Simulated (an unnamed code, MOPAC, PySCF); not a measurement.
Pair of molecules: C2H4 (SMILES C=C) (first 6 atoms) with CH2O (SMILES C=O); geometry from B3LYP-D3(BJ)/def2-TZVP, rigid monomers moved along the line of their centres of mass till C2···C7 is 4.55 Å.
(charge 0, multiplicity 1):
```csv
atom,x (Å),y (Å),z (Å)
C,-0.6414,-0.4697,0.3149
C,0.2091,0.5451,0.2464
H,-0.3536,-1.4234,0.7403
H,-1.6558,-0.3890,-0.0569
H,-0.0744,1.4980,-0.1843
H,1.2247,0.4600,0.6134
C,0.0702,0.1105,4.7750
O,0.9625,-0.6037,5.1397
H,0.2272,1.1819,4.5477
H,-0.9655,-0.2574,4.6472
```

Interaction energies are E(AB) − E(A) − E(B) at the monomers' geometry in the complex; basis-set methods are counterpoise corrected. Rows marked so take none.

Frozen-core correlation. CBS: X⁻³ extrapolation of the correlation energy, Hartree–Fock from the larger set. Rows in 3-21G, 6-31G*, STO-3G carry no dispersion term and start afresh at each structure (6-31G* with six Cartesian d functions). MP2/6-31G* freezes PySCF's default core. The state that PM3 reach isn't checked.

The values were computed with the unnamed code (Gaussian basis) for Hartree–Fock, density functionals and correlated methods; MOPAC for PM3 (differences of heats of formation); PySCF for 3-21G rows, 6-31G* rows, STO-3G rows, the dispersion terms. Values without a source in brackets are computed.

Other levels give for the interaction energy: PBE/def2-TZVPPD -2.1; B3LYP/def2-TZVPPD -1.2; B3LYP-D3(BJ)/def2-TZVPPD -2.8; wB97M-V/def2-TZVPPD -2.9; MP2/CBS(aug-cc-pVDZ, aug-cc-pVTZ) + ΔCCSD(T)/aug-cc-pVDZ -2.8 kJ/mol.

Common cheap choices:

```json
[
 {"level": "PM3", "interaction energy (kJ/mol)": "-0.4", "less -2.8 (MP2/CBS(aug-cc-pVDZ, aug-cc-pVTZ) + ΔCCSD(T)/aug-cc-pVDZ)": "2.5"},
 {"level": "HF/STO-3G (no counterpoise)", "interaction energy (kJ/mol)": "-0.4", "less -2.8 (MP2/CBS(aug-cc-pVDZ, aug-cc-pVTZ) + ΔCCSD(T)/aug-cc-pVDZ)": "2.4"},
 {"level": "HF/6-31G*", "interaction energy (kJ/mol)": "-1.8", "less -2.8 (MP2/CBS(aug-cc-pVDZ, aug-cc-pVTZ) + ΔCCSD(T)/aug-cc-pVDZ)": "1.0"},
 {"level": "HF/6-31G* (no counterpoise)", "interaction energy (kJ/mol)": "-2.2", "less -2.8 (MP2/CBS(aug-cc-pVDZ, aug-cc-pVTZ) + ΔCCSD(T)/aug-cc-pVDZ)": "0.6"},
 {"level": "B3LYP/3-21G (no counterpoise)", "interaction energy (kJ/mol)": "-1.2", "less -2.8 (MP2/CBS(aug-cc-pVDZ, aug-cc-pVTZ) + ΔCCSD(T)/aug-cc-pVDZ)": "1.6"},
 {"level": "B3LYP/6-31G*", "interaction energy (kJ/mol)": "-1.0", "less -2.8 (MP2/CBS(aug-cc-pVDZ, aug-cc-pVTZ) + ΔCCSD(T)/aug-cc-pVDZ)": "1.8"},
 {"level": "B3LYP/6-31G* (no counterpoise)", "interaction energy (kJ/mol)": "-1.5", "less -2.8 (MP2/CBS(aug-cc-pVDZ, aug-cc-pVTZ) + ΔCCSD(T)/aug-cc-pVDZ)": "1.4"},
 {"level": "MP2/6-31G* (no counterpoise)", "interaction energy (kJ/mol)": "-2.3", "less -2.8 (MP2/CBS(aug-cc-pVDZ, aug-cc-pVTZ) + ΔCCSD(T)/aug-cc-pVDZ)": "0.5"}
]
```

The unnamed code is a program for electronic structure.
